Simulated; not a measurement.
Isolated molecules relaxed with PBE0-D4/def2-TZVP; ΔE leaves out vibrations. CBS: MP2 limit from def2 TZ/QZ plus the TZ coupled-cluster correction, frozen cores. This one scheme is used for every species. Functionals use def2-TZVPP. B3LYP here is the variant with VWN-RPA as its local correlation; programs differ in this. HSE06 is defined as in plane-wave codes. Each species was taken in one conformer, which may not be the lowest.

`CC(N)S` + H₂O → `CC(O)S` + NH₃  (formal hydrolysis of a C–N bond)

```tsv
level	ΔE (kJ/mol)	difference from CCSD(T)/CBS
LDA (SPW92)	8.0	-4.6
PBE-D4	7.4	-5.2
revPBE-D4	10.3	-2.3
BLYP-D4	6.2	-6.4
r2SCAN-D4	5.3	-7.3
B97M-V	3.3	-9.3
PBE0-D4	9.4	-3.2
B3LYP-D4	7.3	-5.3
r2SCANh-D4	6.3	-6.3
r2SCAN0-D4	7.8	-4.8
HSE06-D4	9.3	-3.3
BHLYP-D4	8.0	-4.6
CAM-B3LYP-D4	5.9	-6.7
ωB97X-V	6.2	-6.4
ωB97M-V	7.2	-5.4
PBE-QIDH	11.0	-1.6
PBE	5.2	-7.4
revPBE	4.0	-8.6
r2SCAN	4.7	-7.9
PBE0	7.5	-5.1
B3LYP	3.8	-8.8
r2SCANh	5.7	-6.9
HSE06	7.6	-5.0
BHLYP	5.4	-7.2
CAM-B3LYP	4.0	-8.6
LC-ωPBE	7.2	-5.4
RPA@PBE/def2-TZVPP	8.5	-4.1
MP2/def2-SVP	8.6	-4.0
CCSD/def2-SVP	5.8	-6.8
CCSD(T)/def2-SVP	5.8	-6.8
HF/def2-TZVPP	4.7	-7.9
MP2/def2-TZVPP	13.8	1.2
SCS-MP2/def2-TZVPP	11.0	-1.6
CCSD/def2-TZVPP	9.8	-2.8
CCSD(T)/def2-TZVPP	10.1	-2.5
HF/def2-QZVPP	5.0	-7.6
MP2/def2-QZVPP	15.4	2.8
SCS-MP2/def2-QZVPP	12.6	0.0
HF/CBS(def2)	5.1	-7.5
MP2/CBS(def2)	16.4	3.8
CCSD(T)/CBS	12.6	0
```

(1) What do rigid-rotor, harmonic-oscillator terms from PBE0-D4/def2-TZVP frequencies (298.15 K, 1 bar) make of the CCSD(T)/CBS value? (Best estimate.)

Largest T1 diagnostic among the species: 0.010.

Results:

(1) The calculation gave: ΔZPE = 0.0 kJ/mol, ΔH = +12.4 kJ/mol, ΔS = 2 J/(mol·K), ΔG = +11.7 kJ/mol.

In def2-TZVPP, CCSD(T) changes the Hartree–Fock value by +5.4 kJ/mol (the triples alone add +0.3 kJ/mol) and MP2 changes it by +9.1 kJ/mol. At CCSD(T), def2-SVP lies −6.8 kJ/mol from the extrapolated value and def2-TZVPP −2.5 kJ/mol. From BLYP to BHLYP (50 % exact exchange), in def2-TZVPP and without D4, ΔE moves by +4.0 kJ/mol.

CCSD(T)/CBS has its own doubt, a few kJ/mol and more with outer-core shells, so smaller differences from it don't rank the levels.

Wall-clock times of runs on species here (3 to 11 atoms): BLYP-D4/def2-TZVPP single point (4 runs), 0.2 to 3 s each; PBE-D4/def2-TZVPP single point (4 runs), 0.25 to 3.8 s each; r2SCAN0-D4/def2-TZVPP single point (4 runs), 0.4 to 7.5 s each; r2SCAN-D4/def2-TZVPP single point (4 runs), 0.45 to 7 s each; CCSD(T)/def2-QZVPP single point (2 runs), 1.4 to 10 s each; PBE0-D4/def2-TZVP vibrational analysis (4 runs), 0.8 s to 3.2 min each. They ran on 2 threads of various AMD EPYC, Arm Neoverse and Intel Xeon processors (where recorded). Some hosts were shared with other jobs. The program was a development build.
